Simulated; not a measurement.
**NS (Mononitrogen monosulfide) at UPBE0/cc-pVTZ**

What is the vertical doublet–quartet gap of NS (Mononitrogen monosulfide) at UPBE0/cc-pVTZ? 

The calculation is run with an electronic-structure code.

34 further runs of the same task are left out: 34 set aside as unsound or not needed.

**1. Starting point**

The species is NS (2 atoms), meant as a doublet with charge 0. As SMILES, `[N]=S`. Geometry: relaxed at PBE0-D4/def2-TZVP.

Bond lengths: N1–S2 1.486 Å.

**2. A single-point energy at UPBE0/cc-pVTZ**

molecule.yaml

```yaml
basis:
  gaussian:
    orbitals: cc-pVTZ
crystal:
  periodic: [false, false, false]
  atoms:
    - {symbol: N, position_ang: [-0.000000, -0.000000, -0.011220]}
    - {symbol: S, position_ang: [0.000000, 0.000000, 1.474400]}
magnetization:
  spin_polarized: true
  initial_magnetization: 1
hamiltonian:
  xc: {name: PBE0}
accuracy: high
output: {orbitals: {seedname: orbitals}}
```

Command:

```console
dft run molecule.yaml --threads 1 --pin off --max-ram 3480MiB --events-out events.jsonl --progress --plain --runs-dir runs
```

The log of the run:

```text
Warning: RAYON_NUM_THREADS=1 ignored (pool sized by the plan → 1); use --threads N
Functional definition: PBE0
  name "PBE0"
  parameter a = 0.25
  parameter kappa = 0.804
  parameter beta = 0.06672455060314922
  exchange = (1 - a)*pbe_x(kappa = kappa, mu = beta*pi^2/3) + a*exact_x
  correlation = pbe_c(beta = beta)
899 factors; integrals over basis functions are off by at most 3.8e-9 eV
mean field evaluation 1: about -12312.7384 eV, gradient 3.6e1 eV
mean field evaluation 2: about -12289.5637 eV, gradient 7.3e1 eV
mean field evaluation 4: about -12318.3483 eV, gradient 2.0e0 eV
mean field evaluation 8: about -12318.4837 eV, gradient 4.0e-1 eV
mean field evaluation 16: about -12318.4852 eV, gradient 4.8e-3 eV
mean field -12318.48518266 eV, -452.6959806937 hartree, gradient 2.3e-8 eV, S^2 0.757977; 0 other end points of the search recorded, 0 dependent functions left out
reference -12318.48518399 eV, -452.6959807423 hartree; 12, 11 occupied and 52, 53 virtual orbitals, 899 factors
Total energy: -12318.48518399 eV, -452.6959807423 hartree
```

Run time: 3.9 s. Hardware: 1 thread of Arm Neoverse V1, shared host; peak memory 0.15 GiB.

**3. The quartet**

run.yaml

```yaml
crystal:
  periodic: [false, false, false]
  atoms:
    - {symbol: N, position_ang: [-0.000000, -0.000000, -0.011220]}
    - {symbol: S, position_ang: [0.000000, 0.000000, 1.474400]}
basis:
  gaussian:
    orbitals: cc-pVTZ
magnetization:
  spin_polarized: true
  initial_magnetization: 3
hamiltonian:
  xc: {name: PBE0}
accuracy: high
output: {orbitals: {seedname: orbitals}}
```

Command:

```console
dft run run.yaml --threads 1 --pin off --max-ram 3480MiB --events-out events.jsonl --progress --plain --runs-dir runs
```

The log of the run:

```text
Warning: RAYON_NUM_THREADS=1 ignored (pool sized by the plan → 1); use --threads N
[... 7 set-up lines as earlier in the session ...]
899 factors; integrals over basis functions are off by at most 3.8e-9 eV
mean field evaluation 1: about -12311.4134 eV, gradient 2.7e1 eV
mean field evaluation 2: about -12300.5667 eV, gradient 5.3e1 eV
mean field evaluation 4: about -12314.7873 eV, gradient 2.3e0 eV
mean field evaluation 8: about -12314.9346 eV, gradient 3.0e-1 eV
mean field evaluation 16: about -12314.9352 eV, gradient 4.1e-5 eV
mean field evaluation 32: about -12314.9352 eV, gradient 2.7e-8 eV
mean field -12314.93516670 eV, -452.5655200135 hartree, gradient 2.3e-8 eV, S^2 3.766844; 1 other end points of the search recorded, 0 dependent functions left out
reference -12314.93516806 eV, -452.5655200633 hartree; 13, 10 occupied and 51, 54 virtual orbitals, 899 factors
Total energy: -12314.93516806 eV, -452.5655200633 hartree
```

Wall time 7.2 s (1 thread of Arm Neoverse V1, shared host); peak memory 0.16 GiB.

**4. Summary of results**

Level: UPBE0/cc-pVTZ.

| quantity | value |
| --- | --- |
| doublet: total energy | -452.69598 Eh |
| doublet: HOMO energy (highest over α and β) | -6.25 eV |
| doublet: LUMO energy (lowest over α and β) | -3.51 eV |
| doublet: ⟨S²⟩ | 0.758 |
| quartet: total energy | -452.56552 Eh |
| quartet: HOMO energy (highest over α and β) | -6.63 eV |
| quartet: ⟨S²⟩ | 3.767 |
| vertical energy of the quartet above the doublet | 3.550 eV |

**Reading.** At this shape the quartet lies 3.55 eV (343 kJ/mol) above the doublet.
